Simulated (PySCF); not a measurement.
# C₄H₁₂OP+: runs on many settings

Which settings matter for C₄H₁₂OP+ (`COCC[PH2+]C`), and how do bad ones show?

Computed with PySCF 2.14.0, with density-fitted response routines of our own, on a single molecule, in the gas phase or a continuum. Atoms are numbered from 0 throughout.

### Step 1. Starting geometry

18 atoms, charge 1, multiplicity 1; geometry from: GFN2-xTB.

Bonds of the start (Å): C0–O1 1.42, O1–C2 1.42, C2–C3 1.53, C3–P4 1.83, P4–C5 1.80, C0–H6 1.09, C0–H7 1.09, C0–H8 1.09, C2–H9 1.09, C2–H10 1.10, C3–H11 1.09, C3–H12 1.09, P4–H13 1.37, P4–H14 1.39, C5–H15 1.09, C5–H16 1.09, C5–H17 1.09.

### Step 2. Indirect couplings: PBE0/6-31G

What the job is given:

```
{"job": {"kind": "j", "xc": "PBE0", "basis": "6-31G"}, "charge": 1, "multiplicity": 1}
C      1.717123    -1.003375     0.773755
O      0.764379    -0.087465     0.257155
C      1.197396     0.711028    -0.832153
C     -0.087133     1.465266    -1.174432
P     -1.368988     0.573281    -0.228666
C     -1.790512    -1.090152    -0.775939
H      2.585389    -0.466911     1.162106
H      1.231209    -1.539959     1.585705
H      2.039953    -1.709784     0.004443
H      2.014392     1.373853    -0.528642
H      1.546020     0.081394    -1.659016
H     -0.069495     2.505034    -0.838546
H     -0.339321     1.452969    -2.237598
H     -1.263418     0.698565     1.129840
H     -2.513090     1.307763    -0.499045
H     -2.732859    -1.382182    -0.310312
H     -1.923238    -1.075516    -1.859756
H     -1.016565    -1.807492    -0.510073
```

Level: PBE0/6-31G indirect spin-spin coupling, non-relativistic, gas phase.

Launch:

```
$ OMP_NUM_THREADS=1 python probes_run.py task.json out
```

One launch serves the whole session: the jobs run in the order shown.

Output:

```text
coarse grid: 14496 points
cycle   1  E = -575.4223256203  dE =  9.399e-01  |g| = 4.861e-01  |ddm| = 3.622e+00
cycle   2  E = -575.3890531836  dE =  3.327e-02  |g| = 6.558e-01  |ddm| = 1.211e+00
cycle   3  E = -575.4756867214  dE = -8.663e-02  |g| = 8.008e-02  |ddm| = 7.190e-01
cycle   4  E = -575.4770784806  dE = -1.392e-03  |g| = 2.236e-02  |ddm| = 1.062e-01
cycle   5  E = -575.4772053939  dE = -1.269e-04  |g| = 4.634e-03  |ddm| = 2.318e-02
cycle   6  E = -575.4772116842  dE = -6.290e-06  |g| = 6.929e-04  |ddm| = 6.756e-03
final grid: 132432 points
cycle   7  E = -575.4170730919  dE = -8.221e-06  |g| = 1.080e-02  |ddm| = 2.256e-02
cycle   8  E = -575.4170551080  dE =  1.798e-05  |g| = 1.451e-02  |ddm| = 2.024e-02
cycle   9  E = -575.4170997803  dE = -4.467e-05  |g| = 1.573e-03  |ddm| = 1.215e-02
cycle  10  E = -575.4171003273  dE = -5.470e-07  |g| = 7.435e-05  |ddm| = 1.681e-03
cycle  11  E = -575.4171003285  dE = -1.172e-09  |g| = 4.357e-05  |ddm| = 1.557e-04
cycle  12  E = -575.4171003290  dE = -5.241e-10  |g| = 8.333e-06  |ddm| = 5.044e-05
converged SCF energy = -575.4171003290

Indirect spin-spin couplings (Hz)
  i      j    bonds     total        FC       PSO       DSO        SD
  0 C    1 O    1     13.493    14.820    -1.180    -0.146         -
  0 C    2 C    2     -1.179    -0.936    -0.218    -0.025         -
  0 C    3 C    3      5.764     5.922    -0.067    -0.091         -
  0 C    4 P    4     -0.222    -0.283     0.212    -0.093    -0.057
  0 C    6 H    1    157.195   156.086     0.282     0.827         -
  0 C    7 H    1    156.423   155.306     0.290     0.827         -
  0 C    8 H    1    154.620   153.466     0.310     0.844         -
  0 C    9 H    3      0.467     0.507     0.022    -0.062         -
  0 C   10 H    3      1.522     1.513     0.011    -0.003         -
  0 C   11 H    4     -0.287    -0.029     0.094    -0.352         -
  0 C   12 H    4      0.480     0.739     0.107    -0.366         -
  0 C   13 H    5      0.422     0.467     0.033    -0.077         -
  0 C   14 H    5      0.324     0.683     0.087    -0.446         -
  0 C   15 H    6     -0.194    -0.070     0.064    -0.188         -
  0 C   17 H    6      0.166     0.004    -0.069     0.230         -
  1 O    2 C    1     13.340    14.607    -1.095    -0.173         -
  1 O    3 C    2    -16.067   -16.316     0.290    -0.041         -
  1 O    4 P    3    -19.404   -15.875    -2.699    -0.101    -0.728
  1 O    5 C    4     -3.905    -3.913     0.033    -0.025         -
  1 O    6 H    2     -2.123    -1.713    -0.465     0.055         -
  1 O    7 H    2    -10.286    -9.580    -0.710     0.004         -
  1 O    8 H    2     -2.008    -1.595    -0.469     0.056         -
  1 O    9 H    2     -3.818    -3.373    -0.475     0.031         -
  1 O   10 H    2     -2.784    -2.377    -0.429     0.022         -
  1 O   11 H    3     -0.951    -0.993    -0.045     0.087         -
  1 O   12 H    3     -5.281    -5.380    -0.077     0.176         -
  1 O   13 H    4    -10.100   -10.101     0.259    -0.258         -
  1 O   14 H    4    -18.866   -19.149    -0.033     0.316         -
  1 O   15 H    5     -0.458    -0.555    -0.005     0.102         -
  2 C    3 C    1     45.823    45.757    -0.198     0.264         -
  2 C    4 P    2     -5.699    -5.151    -0.295     0.031    -0.284
  2 C    5 C    3     -0.242    -0.237     0.014    -0.019         -
  2 C    6 H    3      1.706     1.717    -0.019     0.007         -
  2 C    7 H    3     11.069    11.512     0.105    -0.548         -
  2 C    8 H    3      1.819     1.815    -0.016     0.020         -
  2 C    9 H    1    168.844   167.615     0.135     1.094         -
  2 C   10 H    1    166.154   164.860     0.169     1.125         -
  2 C   11 H    2     -5.224    -5.217     0.034    -0.041         -
  2 C   12 H    2     -3.658    -3.692     0.086    -0.051         -
  2 C   13 H    3     -0.618    -0.483     0.066    -0.201         -
  2 C   14 H    3      2.902     3.256     0.132    -0.486         -
  2 C   15 H    4     -0.686    -0.440     0.107    -0.354         -
  3 C    4 P    1     94.398    91.544    -2.110     0.252     4.712
  3 C    5 C    2     -1.219    -1.235     0.054    -0.039         -
  3 C    6 H    4     -0.346    -0.194     0.117    -0.269         -
  3 C    7 H    4     -0.433    -0.228     0.141    -0.345         -
  3 C    8 H    4     -0.635    -0.482     0.101    -0.254         -
  3 C    9 H    2     -1.675    -1.730     0.130    -0.075         -
  3 C   10 H    2     -3.041    -3.055     0.066    -0.052         -
  3 C   11 H    1    158.461   156.749     0.693     1.018         -
  3 C   12 H    1    157.886   156.164     0.705     1.017         -
  3 C   13 H    2     -3.185    -2.987     0.123    -0.321         -
  3 C   14 H    2      6.812     6.888     0.013    -0.089         -
  3 C   15 H    3      5.474     5.831     0.079    -0.436         -
  3 C   16 H    3      1.493     1.463    -0.005     0.035         -
  3 C   17 H    3     -0.072     0.039     0.048    -0.160         -
  4 P    5 C    1     75.252    73.956    -3.039     0.207     4.128
  4 P    6 H    5     -2.223    -1.939     0.249    -0.456    -0.076
  4 P    7 H    5     -0.721    -0.614     0.129    -0.126    -0.111
  4 P    8 H    5     -0.626    -0.471     0.271    -0.336    -0.089
  4 P    9 H    3     14.402    14.644     0.303    -0.533    -0.012
  4 P   10 H    3      0.925     1.034     0.290    -0.331    -0.069
  4 P   11 H    2    -17.855   -17.678    -0.125    -0.095     0.043
  4 P   12 H    2    -19.042   -18.881    -0.101    -0.111     0.051
  4 P   13 H    1    568.452   567.395    -0.511     0.936     0.631
  4 P   14 H    1    344.687   343.524     0.135     0.838     0.191
  4 P   15 H    2    -14.236   -13.849    -0.281    -0.170     0.063
  4 P   16 H    2    -19.288   -19.043    -0.200    -0.140     0.094
  4 P   17 H    2    -21.041   -21.078    -0.129    -0.153     0.319
  5 C    9 H    4      0.284     0.509     0.140    -0.365         -
  5 C   11 H    3      5.832     6.197     0.105    -0.470         -
  5 C   12 H    3      1.320     1.296     0.054    -0.029         -
  5 C   13 H    2     -1.319    -1.109     0.145    -0.355         -
  5 C   14 H    2      1.815     1.927     0.083    -0.195         -
  5 C   15 H    1    150.879   149.149     0.959     0.771         -
  5 C   16 H    1    150.617   148.839     0.979     0.799         -
  5 C   17 H    1    157.234   155.563     0.841     0.831         -
  6 H    7 H    2    -20.186   -18.716     0.925    -2.395         -
  6 H    8 H    2    -16.004   -14.619     0.945    -2.330         -
  6 H    9 H    4      0.936     0.259    -0.561     1.238         -
  6 H   10 H    4      0.453     0.861     0.175    -0.583         -
  6 H   11 H    5     -0.394     0.084     0.263    -0.741         -
  6 H   12 H    5     -0.998    -0.185     0.494    -1.308         -
  6 H   15 H    7     -0.663     0.079     0.387    -1.129         -
  6 H   16 H    7     -0.793    -0.040     0.398    -1.150         -
  6 H   17 H    7     -0.512     0.026     0.320    -0.859         -
  7 H    8 H    2    -18.846   -17.393     0.928    -2.381         -
  7 H    9 H    4     -1.807    -0.616     0.560    -1.751         -
  7 H   10 H    4     -1.776    -0.601     0.549    -1.725         -
  7 H   11 H    5     -0.912    -0.061     0.418    -1.269         -
  7 H   12 H    5     -1.052    -0.105     0.486    -1.433         -
  7 H   13 H    6      0.871     0.400    -0.225     0.697         -
  7 H   14 H    6     -0.828     0.264     0.233    -1.324         -
  7 H   16 H    7     -0.535    -0.013     0.245    -0.767         -
  7 H   17 H    7      0.810     0.004    -0.454     1.260         -
  8 H    9 H    4      0.486     0.995     0.244    -0.753         -
  8 H   10 H    4      1.272     0.438    -0.660     1.493         -
  8 H   11 H    5     -0.795     0.089     0.511    -1.394         -
  8 H   12 H    5     -0.538    -0.030     0.283    -0.791         -
  8 H   13 H    6     -0.560     0.183     0.362    -1.105         -
  8 H   14 H    6     -1.223    -0.052     0.339    -1.511         -
  8 H   15 H    7     -0.454    -0.011     0.223    -0.666         -
  8 H   16 H    7     -0.170    -0.007     0.043    -0.206         -
  8 H   17 H    7      0.856     0.037    -0.481     1.300         -
  9 H   10 H    2    -14.795   -13.919     0.898    -1.774         -
  9 H   11 H    3     10.444    10.126    -0.197     0.515         -
  9 H   12 H    3      2.332     3.343     0.623    -1.635         -
  9 H   13 H    4     -0.902    -0.326     0.269    -0.845         -
  9 H   14 H    4     -1.890    -0.687     0.486    -1.689         -
  9 H   15 H    5     -0.771     0.258     0.520    -1.548         -
  9 H   16 H    5     -0.817    -0.027     0.457    -1.248         -
  9 H   17 H    5     -0.840    -0.050     0.445    -1.235         -
 10 H   11 H    3      7.062     8.420     0.807    -2.165         -
 10 H   12 H    3      9.634     9.311    -0.220     0.542         -
 10 H   13 H    4     -1.523    -0.185     0.556    -1.894         -
 10 H   14 H    4     -1.953    -0.656     0.454    -1.751         -
 10 H   15 H    5     -0.719     0.041     0.363    -1.123         -
 10 H   16 H    5      0.304     0.077    -0.181     0.407         -
 10 H   17 H    5      0.375     0.040    -0.269     0.604         -
 11 H   12 H    2    -21.924   -21.032     0.967    -1.859         -
 11 H   13 H    3      2.345     2.668     0.005    -0.328         -
 11 H   14 H    3      1.282     1.275    -0.080     0.086         -
 11 H   15 H    4     -0.308     0.933     0.464    -1.706         -
 11 H   16 H    4     -1.479    -0.568     0.399    -1.310         -
 11 H   17 H    4     -1.767    -0.564     0.489    -1.692         -
 12 H   13 H    3     10.809    13.084     0.552    -2.826         -
 12 H   14 H    3      1.015     1.101    -0.031    -0.055         -
 12 H   15 H    4     -1.541    -0.653     0.351    -1.239         -
 12 H   16 H    4      0.353    -0.343    -0.401     1.097         -
 12 H   17 H    4     -0.578    -0.089     0.172    -0.661         -
 13 H   14 H    2     -4.388    -2.908     0.116    -1.596         -
 13 H   15 H    3      1.030     1.493     0.029    -0.492         -
 13 H   16 H    3     14.228    16.580     0.519    -2.872         -
 13 H   17 H    3      1.480     2.085     0.071    -0.676         -
 14 H   15 H    3      3.053     3.091    -0.084     0.045         -
 14 H   16 H    3      1.336     1.639     0.010    -0.313         -
 14 H   17 H    3     13.598    15.691     0.555    -2.648         -
 15 H   16 H    2    -22.196   -20.930     1.038    -2.304         -
 15 H   17 H    2    -21.269   -20.013     1.005    -2.261         -
 16 H   17 H    2    -20.924   -19.679     0.953    -2.198         -
```

Run time: 13 s. Hardware: 1 thread of Arm Neoverse V2, shared host; peak memory 0.54 GiB.

The basis is not made for couplings: without tight functions at the nuclei these values are rough.

Couplings of 1 Hz or more, nine at most for each number of bonds, with means over like pairs (isotopes 13C, 1H, 17O, 31P):

```
   pair  bonds  J (Hz)  Fermi contact (Hz)  dihedral (°)
 P4–H13      1   456.6               455.5             –
  C2–H9      1   167.5               166.2             –
 C3–H11      1   158.2               156.5             –
  C0–H6      1   156.1               155.0             –
 C5–H15      1   152.9               151.2             –
  C3–P4      1    94.4                91.5             –
  P4–C5      1    75.3                74.0             –
  C2–C3      1    45.8                45.8             –
  C0–O1      1    13.5                14.8             –
H11–H12      2   -21.9               -21.0             –
H15–H16      2   -21.5               -20.2             –
 P4–H11      2   -18.4               -18.3             –
  H6–H7      2   -18.3               -16.9             –
 P4–H15      2   -18.2               -18.0             –
  O1–C3      2   -16.1               -16.3             –
 H9–H10      2   -14.8               -13.9             –
  C2–P4      2    -5.7                -5.2             –
  O1–H6      2    -4.8                -4.3             –
  O1–P4      3   -19.4               -15.9           -12
 H9–H11      3    10.0                 9.7           -14
  P4–H9      3     7.7                 7.8             –
H11–H14      3     6.0                 7.2             –
H13–H15      3     5.8                 6.8             –
  C0–C3      3     5.8                 5.9           176
  C2–H6      3     4.9                 5.0             –
 H9–H12      3     4.7                 5.9             –
 C5–H11      3     3.6                 3.7             –
 O1–H13      4   -14.5               -14.6             –
  O1–C5      4    -3.9                -3.9             –
 H9–H14      4    -1.7                -0.4             –
 H9–H13      4    -1.4                -0.5             –
```

Where two rows join the same classes of atoms, they are the two kinds of pair (J and J′ of an AA′XX′ pattern), each a mean over its own pairs alone.

The spin-dipole term was solved for some atoms only; pairs without it lack that part.

The response was solved for the nuclei of C, H, P alone, so couplings that need other nuclei can be missing.

Quadrupole couplings from the field gradients of the same density:

```
atom  isotope  eQq/h (MHz)     η
  O1      17O         11.8  0.78
```

(Continued in part 2 of 2.)
